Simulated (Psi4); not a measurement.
**B2PLYP/def2-SVP (density fitting for correlation) run of C2H3F3 (1,1,2-trifluoroethane)**

Aim: the vertical ionisation energy of C2H3F3 (1,1,2-trifluoroethane) at B2PLYP/def2-SVP (density fitting for correlation), from 2 runs. 

The calculation is run with Psi4 1.11.

2 further runs of the same task are left out: 2 set aside as unsound or not needed.

**1. The system as given**

C2H3F3: 8 atoms, total charge 0, spin state singlet. As SMILES, `FCC(F)F`. Geometry: relaxed at PBE0-D4/def2-TZVP. This is one conformer, not always the lowest.

Bond lengths: F1–C2 1.372 Å, C2–C3 1.509 Å, C3–F4 1.352 Å, C3–F5 1.356 Å, C2–H6 1.093 Å, C2–H7 1.093 Å, C3–H8 1.095 Å. Some angles: F1–C2–C3 109.3°, C2–C3–F4 110.4°, C2–C3–F5 108.3°, F4–C3–F5 107.9°, F1–C2–H6 109.4°, F1–C2–H7 109.2°, C3–C2–H6 109.5°, C3–C2–H7 109.4°, C2–C3–H8 113.0°, F4–C3–H8 108.2°.

**2. A single-point energy at B2PLYP/def2-SVP (density fitting for correlation)**

Contents of job.py:

```python
import psi4

psi4.set_memory(1600000000)
psi4.set_num_threads(1)
psi4.core.set_output_file('psi4.out', False)

molecule = psi4.geometry("""
F     -1.142800    -0.681000     1.163100
C     -0.188200     0.195100     0.711800
C      0.172900    -0.152400    -0.711300
F      0.824200    -1.335800    -0.756500
F      1.011700     0.803600    -1.182200
H      0.701700     0.118900     1.342500
H     -0.588500     1.211500     0.747300
H     -0.698800    -0.217000    -1.370500
units angstrom
symmetry c1
no_reorient
no_com
""")

psi4.set_options({
    'reference': 'rks',
    'puream': True,
    'e_convergence': 1e-09,
    'd_convergence': 1e-08,
    'scf_type': 'pk',
    'dft_radial_points': 99,
    'dft_spherical_points': 590,
    'num_frozen_docc': 5,
})

e_tot = psi4.energy("b2plyp/def2-SVP", molecule=molecule)
print(f'total energy {e_tot:.8f} hartree = {e_tot * 27.211386:.5f} eV')
```

Command:

```console
$ python job.py
```

psi4.out:

```text
[...]
  Running in c1 symmetry.
[...]
  Nuclear repulsion =  191.359785586364609
[...]
  Multiplicity = 1
[...]
  Nalpha       = 21
  Nbeta        = 21
[...]
    Number of basis functions: 85
[...]
   @RKS iter   1:  -376.61071095813821   -4.32284e-01   4.57966e-03 DIIS/ADIIS
[...]
   @RKS iter  12:  -376.66788589040357   -1.19371e-12   2.17878e-09 DIIS
[...]
    Orbital Energies [Eh]
    ---------------------
    Doubly Occupied:
       1A    -25.378308     2A    -25.373429     3A    -25.358263
       4A    -10.800794     5A    -10.724201     6A     -1.415773
       7A     -1.358897     8A     -1.350148     9A     -0.886772
      10A     -0.760125    11A     -0.666511    12A     -0.652476
      13A     -0.637933    14A     -0.589703    15A     -0.585124
      16A     -0.532422    17A     -0.531776    18A     -0.504609
      19A     -0.485640    20A     -0.444811    21A     -0.417315
[...]
  @RKS Final Energy:  -376.66788589040357
   => Energetics <=
    Nuclear Repulsion Energy =            191.3597855863646089
    One-Electron Energy =                -902.2234231213401472
    Two-Electron Energy =                 354.9589463243687533
    DFT Exchange-Correlation Energy =     -20.7631946797967828
    Empirical Dispersion Energy =           0.0000000000000000
    VV10 Nonlocal Energy =                  0.0000000000000000
    Total Energy =                       -376.6678858904035678
[...]
 Multipole Moments:
 ------------------------------------------------------------------------------------
     Multipole            Electronic (a.u.)      Nuclear  (a.u.)        Total (a.u.)
 ------------------------------------------------------------------------------------
 L = 1.  Multiply by 2.5417464519 to convert [e a0] to [Debye]
 Dipole X            :        -10.7546878           10.5078221           -0.2468657
 Dipole Y            :         18.6168486          -18.0453727            0.5714759
 Dipole Z            :         11.9070846          -11.8260951            0.0809895
 Magnitude           :                                                    0.6277633
[...]
```

On the terminal:

```text
total energy -376.93278152 hartree = -10256.86341 eV
```

Wall time 12 s (1 thread of Intel Xeon Platinum 8559C (Emerald Rapids), shared host); peak memory 0.79 GiB.

**3. The doublet cation**

Contents of job.py:

```python
import psi4

psi4.set_memory(1600000000)
psi4.set_num_threads(1)
psi4.set_output_file('c2h3f3.out', False)

mol = psi4.geometry("""
1 2
F
C 1 1.372036
C 2 1.508762 1 109.25063
F 3 1.351544 2 110.3984 1 -68.26143
F 3 1.356196 4 107.91194 2 118.1217
H 2 1.093394 1 109.39208 3 -119.81013
H 2 1.092964 6 110.13062 1 119.98164
H 3 1.094796 4 108.17325 5 117.74722
symmetry c1
no_reorient
no_com
""")

options = {'basis': 'def2-SVP', 'reference': 'uks', 'puream': True, 'e_convergence': 1e-09, 'd_convergence': 1e-08, 'scf_type': 'pk', 'dft_radial_points': 99, 'dft_spherical_points': 590, 'num_frozen_docc': 5, 'maxiter': 200}
psi4.set_options(options)

e_tot = psi4.energy("B2PLYP", molecule=mol)
print(f'B2PLYP energy: {e_tot:.10f} Eh')
```

Command:

```console
$ python job.py
```

c2h3f3.out:

```text
[...]
  Running in c1 symmetry.
[...]
  Nuclear repulsion =  191.359798377413824
[...]
  Multiplicity = 2
[...]
  Nalpha       = 21
  Nbeta        = 20
[...]
    Number of basis functions: 85
[...]
   @UKS iter   1:  -376.14708911183709    3.13383e-02   4.13639e-03 DIIS/ADIIS
[...]
   @UKS iter  22:  -376.20242914555416   -4.49063e-12   9.29341e-09 DIIS
[...]
   @S^2 Observed:                7.566628332E-01
[...]
    Orbital Energies [Eh]
    ---------------------
    Alpha Occupied:
       1A    -25.686423     2A    -25.682839     3A    -25.674745
       4A    -11.128195     5A    -11.036174     6A     -1.715211
       7A     -1.661278     8A     -1.648622     9A     -1.207225
      10A     -1.054548    11A     -0.965324    12A     -0.944571
      13A     -0.939245    14A     -0.880151    15A     -0.876271
      16A     -0.835151    17A     -0.829010    18A     -0.792017
      19A     -0.786857    20A     -0.738487    21A     -0.731116
    Alpha Virtual:
      22A     -0.141492    23A     -0.109036    24A     -0.091660
      25A     -0.061245    26A     -0.030434    27A      0.003074
[...]
  @UKS Final Energy:  -376.20242914555416
   => Energetics <=
    Nuclear Repulsion Energy =            191.3597983774138243
    One-Electron Energy =                -889.9118848986664716
    Two-Electron Energy =                 342.8832092026848386
    DFT Exchange-Correlation Energy =     -20.5335518269863115
    Empirical Dispersion Energy =           0.0000000000000000
    VV10 Nonlocal Energy =                  0.0000000000000000
    Total Energy =                       -376.2024291455541629
[...]
 Multipole Moments:
 ------------------------------------------------------------------------------------
     Multipole            Electronic (a.u.)      Nuclear  (a.u.)        Total (a.u.)
 ------------------------------------------------------------------------------------
 L = 1.  Multiply by 2.5417464519 to convert [e a0] to [Debye]
 Dipole X            :         -0.9315691            1.7326049            0.8010358
 Dipole Y            :         -1.6392395            2.2729610            0.6337215
 Dipole Z            :         -0.0046449            0.0978602            0.0932153
 Magnitude           :                                                    1.0256463
[...]
```

The script printed:

```text
B2PLYP energy: -376.4808140194 Eh
```

It took 29 s on 1 thread of Intel Xeon Platinum 8559C (Emerald Rapids), shared host; peak memory 0.78 GiB.

**4. What came out**

Level: B2PLYP/def2-SVP (density fitting for correlation), 5 core orbitals frozen.

| quantity | value |
| --- | --- |
| singlet C2H3F3: total energy | -376.93278 Eh |
| singlet C2H3F3: HOMO energy (SCF part's orbitals) | -11.36 eV |
| singlet C2H3F3: LUMO energy (SCF part's orbitals) | 3.19 eV |
| singlet C2H3F3: HOMO–LUMO gap (SCF part's orbitals) | 14.54 eV |
| doublet cation: total energy | -376.48081 Eh |
| doublet cation: HOMO energy (SCF part's orbitals) (highest over α and β) | -19.60 eV |
| doublet cation: LUMO energy (SCF part's orbitals) (lowest over α and β) | -13.98 eV |
| doublet cation: ⟨S²⟩ | 0.757 |
| vertical ionisation energy (to the doublet cation) | 12.299 eV |

**Reading.** Removing an electron at fixed nuclei costs 12.30 eV (1187 kJ/mol). −ε(HOMO) before ionisation, 11.36 eV, is 0.94 eV below this ionisation energy.
